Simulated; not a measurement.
# BFH3P: composite energy at a relaxed geometry in Python

Wanted for BFH3P: a composite energy at a relaxed geometry. SMILES: FBP.

Program: an electronic-structure code, driven from Python. The levels of theory stand in the script. These are calculated values, not measurements.

## 1. Starting point

Bond lengths: F1–B2 1.444 Å, B2–P3 1.928 Å, B2–H4 1.181 Å, P3–H5 1.453 Å, P3–H6 1.453 Å. Angles: F1–B2–P3 120.0°, F1–B2–H4 120.0°, P3–B2–H4 120.0°, B2–P3–H5 93.7°, B2–P3–H6 93.7°, H5–P3–H6 95.0°.

The script holds or builds the structure itself.

## 2. The code

Contents of bfh3p.py:

```python
"""A composite energy for BFH3P: DFT geometry, MP2 basis limit, coupled-cluster correction."""

import itertools

import dft as az
from ase.data import atomic_numbers, covalent_radii
import numpy as np

GEOMETRY = """
F     1.93330   -0.72250   -0.59490
B     0.82610   -0.04910    0.04240
P    -0.97720   -0.38300   -0.55390
H     1.02530    0.70600    0.92860
H    -1.32000    1.02740   -0.61410
H    -1.48750   -0.57880    0.79200
"""

system = az.Crystal.molecule()
for line in GEOMETRY.strip().splitlines():
    symbol, *xyz = line.split()
    system = system.atom(symbol, [float(v) for v in xyz])

calculation = system.calculation().basis(gaussian="def2-SVP").functional("B3LYP").accuracy("medium")
symbols = [site.symbol for site in system.cartesian_sites]
start = np.array([site.position_ang for site in system.cartesian_sites], dtype=float)
r = calculation.relax(force_tolerance=0.01, max_steps=100).run(threads=1).report
end = np.array(r["positions_ang"])
# pairs closer than 1.2 times the sum of covalent radii, before or after
radius = [covalent_radii[atomic_numbers[s]] for s in symbols]
span = lambda where, i, j: np.linalg.norm(where[i] - where[j])
bonded = [(i, j) for i, j in itertools.combinations(range(len(symbols)), 2) if min(span(start, i, j), span(end, i, j)) < 1.2 * (radius[i] + radius[j])]
print("pair        before    after (A)")
for i, j in bonded:
    print(f"{symbols[i]}{i}-{symbols[j]}{j}".ljust(10), f"{span(start, i, j):8.4f} {span(end, i, j):8.4f}")

minimum = az.Crystal.molecule()
for symbol, place in zip(symbols, end):
    minimum = minimum.atom(symbol, place.tolist())
at_minimum = minimum.calculation()
# MP2 extrapolated to the basis limit, plus the small-basis difference CCSD(T) - MP2
level = lambda method, basis: at_minimum.basis(gaussian=basis).correlation(method).run(threads=1).report
small, large, cluster = level("mp2", "cc-pVDZ"), level("mp2", "cc-pVTZ"), level("ccsd_t", "cc-pVDZ")
corr = lambda each: (each["free_energy_ev"] - each["reference_energy_ev"]) / 27.211386246
mp2_limit = (27 * corr(large) - 8 * corr(small)) / 19
pieces = {"HF / cc-pVTZ": large["reference_energy_ev"] / 27.211386246, "MP2 correlation, DZ-TZ limit": mp2_limit, "CCSD(T) - MP2 / cc-pVDZ": corr(cluster) - corr(small)}
for name, value in pieces.items():
    print(f"{name:32s} {value:14.6f} Ha")
print(f"{'sum':32s} {sum(pieces.values()):14.6f} Ha")
print("T1 diagnostic", round(cluster["correlation"]["coupled_cluster"]["t1_diagnostic"], 4))
```

## 3. The calls as engine input

The package turns the script's settings into the engine's input (first run):

```yaml
crystal:
  periodic: [false, false, false]
  atoms:
    - { symbol: F, position_ang: [1.9333, -0.7225, -0.5949] }
    - { symbol: B, position_ang: [0.8261, -0.0491, 0.0424] }
    - { symbol: P, position_ang: [-0.9772, -0.383, -0.5539] }
    - { symbol: H, position_ang: [1.0253, 0.706, 0.9286] }
    - { symbol: H, position_ang: [-1.32, 1.0274, -0.6141] }
    - { symbol: H, position_ang: [-1.4875, -0.5788, 0.792] }
accuracy: medium
basis:
  gaussian:
    orbitals: def2-SVP
hamiltonian:
  xc: b3lyp
relax:
  f_tol: 0.01
  max_steps: 100
```

## 4. The run

Launch:

```console
> python bfh3p.py
```

Standard output:

```text
pair        before    after (A)
F0-B1        1.4441   1.3253
B1-P2        1.9285   1.9191
B1-H3        1.1812   1.2092
P2-H4        1.4527   1.4237
P2-H5        1.4526   1.4245
HF / cc-pVTZ                        -466.715777 Ha
MP2 correlation, DZ-TZ limit          -0.554650 Ha
CCSD(T) - MP2 / cc-pVDZ               -0.045448 Ha
sum                                 -467.315875 Ha
T1 diagnostic 0.0155
```

It took 29 s on 1 thread of Arm Neoverse V2, shared host; peak memory 0.27 GiB.

## 5. The relaxation of run 0, step by step

The steps of the relaxation:

```csv
step,E - E(step 1) (eV),largest force component (eV/Å)
1,0.0000,2.8902
2,-0.2671,1.5728
3,-0.3275,0.1937
4,-0.3314,0.1093
5,-0.3318,0.0278
6,-0.3319,0.0089
7,-0.3321,0.0502
8,-0.3151,0.9479
9,-0.3336,0.2943
10,-0.3406,0.5006
11,-0.3832,0.3128
12,-0.4246,0.6131
13,-0.4981,0.4183
14,-0.5212,0.5188
15,-0.4556,1.0768
16,-0.5508,0.4069
17,-0.5563,0.1121
18,-0.5566,0.0493
19,-0.5567,0.0083
```

Step 1 is the start. Steps 8, 15 were tried and not accepted.

Before: Bond lengths: F1–B2 1.444 Å, B2–P3 1.928 Å, B2–H4 1.181 Å, P3–H5 1.453 Å, P3–H6 1.453 Å. Angles: F1–B2–P3 120.0°, F1–B2–H4 120.0°, P3–B2–H4 120.0°, B2–P3–H5 93.7°, B2–P3–H6 93.7°, H5–P3–H6 95.0°.

After: Bond lengths: F1–B2 1.325 Å, B2–P3 1.919 Å, B2–H4 1.209 Å, P3–H5 1.424 Å, P3–H6 1.424 Å. Angles: F1–B2–P3 120.3°, F1–B2–H4 117.7°, P3–B2–H4 121.7°, B2–P3–H5 96.9°, B2–P3–H6 98.9°, H5–P3–H6 97.5°.

Run 0 is this relaxation; the runs after it count from 1.

## 6. Run by run

One row for each of the 3 runs:

```
run    basis  method  energy (eV)  iterations in all  CPU time (s)
  1  cc-pVDZ     mp2  -12709.0375                 12          0.34
  2  cc-pVTZ     mp2  -12713.7778                 11           1.3
  3  cc-pVDZ  ccsd_t  -12710.2742                 18           1.1
```

## 7. Results

| quantity | value |
| --- | --- |
| T1 diagnostic | 0.0155 |
| composite energy | -467.315875 Ha |
| runs compared | 3 |

All 3 runs converged, in 11 to 18 cycles. A T1 diagnostic under about 0.02 supports a single-reference treatment, as here. Run 0: The relaxation took 16 moves; the largest shift is 0.978 Å. So large a move can change the bonding: the results belong to the relaxed structure. Caveats:
- The sum leaves out core correlation, relativity, the Hartree-Fock basis error and zero-point energy; a DZ-TZ extrapolation is rough.
- b3lyp holds the VWN-RPA fit, as in Gaussian; the form of ORCA and Turbomole is b3lyp5.
- Inner cores stay frozen, so this is valence correlation.
- For Al to Cl the sets with a tight d function, cc-pV(X+d)Z, are usual.
- An extrapolation from small basis sets is rough.
